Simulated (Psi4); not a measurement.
singlet silylene (H2Si), singlet, geometry from GFN2-xTB. Base run: MP2/def2-SV(P) in Psi4.

Psi4 was given this input:
```
memory 2 GB

molecule mol {
0 1
  Si   -0.006668   -0.002780    0.122759
  H     0.047787    1.131724   -0.834069
  H     0.045568   -1.092808   -0.884561
}

set basis def2-sv(p)
set reference rhf

energy('mp2')
print_variables()
```

Each row names what was changed in the base input (with any setting that the change needs).

| change | ΔE vs base (kcal/mol) | SCF-reference <S^2> | SCF cycles |
|---|---|---|---|
| base | 0.000 | 0.000 | 9 |
| charge = 1; multiplicity = 2 | … | … | 11 |
| charge = 0; multiplicity = 5 | 189.8 | 6.030 | 11 |
| charge = 2; multiplicity = 1 | 625.1 | 0.000 | 9 |
| reference = unrestricted | 0.000 | 0.000 | 9 |
| charge = 1; multiplicity = 4 | 288.1 | 3.768 | 11 |
| charge = -1; multiplicity = 2 | -8.38 | 0.767 | 12 |
| charge = 0; multiplicity = 3 | … | … | 12 |

Question: What belongs in the gaps?

Answer: 
- charge = 1; multiplicity = 2, ΔE vs base (kcal/mol): 203.1
- charge = 1; multiplicity = 2, SCF-reference <S^2>: 0.756
- charge = 0; multiplicity = 3, ΔE vs base (kcal/mol): 18.22
- charge = 0; multiplicity = 3, SCF-reference <S^2>: 2.004

Open shells are given as the SCF converged; they aren't shown to be the lowest states, and a large step between rows can be another state.

All states are at the same geometry, so the differences are vertical. Another spin state of an ion may lie lower. Anions depend strongly on diffuse functions, and one that lies above the neutral species isn't bound at this level. A row whose <S^2> is well above S(S+1) is a mixture of spin states.
